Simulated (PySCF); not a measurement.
Isomers of C4H8O.

All values: CAM-B3LYP/def2-SVPD (PySCF) at GFN2-xTB geometries, gas phase, one conformer each. Core orbitals are frozen in the response; Δα² is half the sum of the squared differences of the principal polarisabilities.

(1) Rank by HOMO–LUMO gap, highest first.
A. `[CH3:1]/[CH:2]=[CH:3]/[O:4][CH3:5]` with C2–C3–O4–C5 0°
B. `[CH2:1]=[C:2]([CH3:3])[O:4][CH3:5]` with C1–C2–O4–C5 0° (2-methoxypropene)
C. `[OH:1][CH:2]1[CH2:3][CH2:4][CH2:5]1` with H–O1–C2–C3 68°, O1–C2–C3–C4 128°, C2–C3–C4–C5 -12°, C3–C4–C5–C2 12°, O1–C2–C5–C4 -132° (cyclobutanol)
D. `[OH:1][CH2:2][CH:3]1[CH2:4][CH2:5]1` with H–O1–C2–C3 -54°, O1–C2–C3–C4 85°
E. `[CH2:1]=[CH:2][O:3][CH2:4][CH3:5]` with C1–C2–O3–C4 0°, C2–O3–C4–C5 180°
F. `[CH2:1]=[CH:2][CH2:3][O:4][CH3:5]` with C1–C2–C3–O4 -130°, C2–C3–O4–C5 69°

(2) Rank by mean static polarisability, lowest first.
A. `[CH2:1]=[C:2]([CH3:3])[O:4][CH3:5]` with C1–C2–O4–C5 0° (2-methoxypropene)
B. `[CH3:1][CH:2]([CH3:3])[CH:4]=[O:5]` with C1–C2–C4–O5 122°
C. `[OH:1][CH:2]1[CH2:3][CH2:4][CH2:5]1` with H–O1–C2–C3 68°, O1–C2–C3–C4 128°, C2–C3–C4–C5 -12°, C3–C4–C5–C2 12°, O1–C2–C5–C4 -132°

(3) Rank by polarisability anisotropy Δα, highest first.
A. `[CH2:1]=[CH:2][O:3][CH2:4][CH3:5]` with C1–C2–O3–C4 0°, C2–O3–C4–C5 180° (ethyl vinyl ether)
B. `[OH:1][CH:2]1[CH2:3][CH2:4][CH2:5]1` with H–O1–C2–C3 68°, O1–C2–C3–C4 128°, C2–C3–C4–C5 -12°, C3–C4–C5–C2 12°, O1–C2–C5–C4 -132° (cyclobutanol)
C. `[CH3:1]/[CH:2]=[CH:3]/[O:4][CH3:5]` with C2–C3–O4–C5 0°
D. `[OH:1][CH2:2][CH:3]1[CH2:4][CH2:5]1` with H–O1–C2–C3 -54°, O1–C2–C3–C4 85°
E. `[CH2:1]=[CH:2][CH2:3][O:4][CH3:5]` with C1–C2–C3–O4 -130°, C2–C3–O4–C5 69° (allyl methyl ether)

Answers

(1) D (10.63 eV), C (10.32 eV), F (10.09 eV), E (9.53 eV), B (9.37 eV), A (9.19 eV).

(2) C (7.54 Å³), B (7.78 Å³), A (8.16 Å³).

(3) C (3.65 Å³), A (3.26 Å³), E (2.39 Å³), D (1.39 Å³), B (1.14 Å³).

All values together:

```json
{"SMILES": "OCC1CC1", "μ (D)": "1.88", "HOMO (eV)": "-9.30", "LUMO (eV)": "1.32", "α (Å³)": "7.63", "Δα (Å³)": "1.39"}
{"SMILES": "C/C=C/OC", "μ (D)": "1.14", "HOMO (eV)": "-7.74", "LUMO (eV)": "1.45", "α (Å³)": "8.22", "Δα (Å³)": "3.65"}
{"SMILES": "OC1CCC1", "μ (D)": "1.60", "HOMO (eV)": "-9.04", "LUMO (eV)": "1.28", "α (Å³)": "7.54", "Δα (Å³)": "1.14"}
{"SMILES": "CC(C)C=O", "μ (D)": "3.09", "HOMO (eV)": "-8.86", "LUMO (eV)": "0.46", "α (Å³)": "7.78", "Δα (Å³)": "1.46"}
{"SMILES": "C=C(C)OC", "μ (D)": "0.60", "HOMO (eV)": "-7.97", "LUMO (eV)": "1.40", "α (Å³)": "8.16", "Δα (Å³)": "2.61"}
{"SMILES": "C=CCOC", "μ (D)": "1.33", "HOMO (eV)": "-8.98", "LUMO (eV)": "1.12", "α (Å³)": "8.13", "Δα (Å³)": "2.39"}
{"SMILES": "C=COCC", "μ (D)": "1.04", "HOMO (eV)": "-8.11", "LUMO (eV)": "1.42", "α (Å³)": "8.20", "Δα (Å³)": "3.26"}
```

Conformers: `[OH:1][CH2:2][CH:3]1[CH2:4][CH2:5]1` with H–O1–C2–C3 -54°, O1–C2–C3–C4 85°; `[CH3:1]/[CH:2]=[CH:3]/[O:4][CH3:5]` with C2–C3–O4–C5 0°; `[OH:1][CH:2]1[CH2:3][CH2:4][CH2:5]1` with H–O1–C2–C3 68°, O1–C2–C3–C4 128°, C2–C3–C4–C5 -12°, C3–C4–C5–C2 12°, O1–C2–C5–C4 -132°; `[CH3:1][CH:2]([CH3:3])[CH:4]=[O:5]` with C1–C2–C4–O5 122°; `[CH2:1]=[C:2]([CH3:3])[O:4][CH3:5]` with C1–C2–O4–C5 0°; `[CH2:1]=[CH:2][CH2:3][O:4][CH3:5]` with C1–C2–C3–O4 -130°, C2–C3–O4–C5 69°; `[CH2:1]=[CH:2][O:3][CH2:4][CH3:5]` with C1–C2–O3–C4 0°, C2–O3–C4–C5 180°.

Run times: 7 timed runs behind this (TDDFT CAM-B3LYP/def2-SVPD; inputs of 13 atoms) took 14 to 25 s of wall time each (median 19 s), on one thread of Arm Neoverse V1 (where recorded). Some hosts were shared with other jobs, which can slow a run.
